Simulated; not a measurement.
## How the Voigt–Reuss–Hill bulk modulus of 2H MoTe₂ moves with the method

No measured value is used here.

```json
[
 {"level (code)": "LDA", "value (GPa)": "44.9", "cell (Å³/atom)": "23.97"},
 {"level (code)": "PBE", "value (GPa)": "17.6", "cell (Å³/atom)": "28.00"},
 {"level (code)": "PBEsol", "value (GPa)": "37.0", "cell (Å³/atom)": "24.68"},
 {"level (code)": "PBE-D3(BJ)", "value (GPa)": "47.8", "cell (Å³/atom)": "24.17"},
 {"level (code)": "PBE-D3(BJ)+SOC", "value (GPa)": "47.8", "cell (Å³/atom)": "24.18"},
 {"level (code)": "PBE-D4", "value (GPa)": "47.3", "cell (Å³/atom)": "24.29"},
 {"level (code)": "r²SCAN", "value (GPa)": "27.4", "cell (Å³/atom)": "27.00"},
 {"level (code)": "r²SCAN+rVV10", "value (GPa)": "39.4", "cell (Å³/atom)": "25.67"}
]
```

LDA: LDA has no dispersion term either, though it tends to give short spacings of layers, chains or molecules. PBE, PBEsol, r²SCAN: the cell comes from a level without a dispersion term, which matters for the spacing of layers, chains or molecules. PBE-D3(BJ), PBE-D4: the dispersion coefficients are held fixed in the derivatives. Each level is taken at its own relaxed cell. Cutoffs differ between the levels. The program's density-functional and Hartree–Fock values are scalar-relativistic unless marked +SOC, with PAW data made under PBE.

The program is a code for electronic structure.
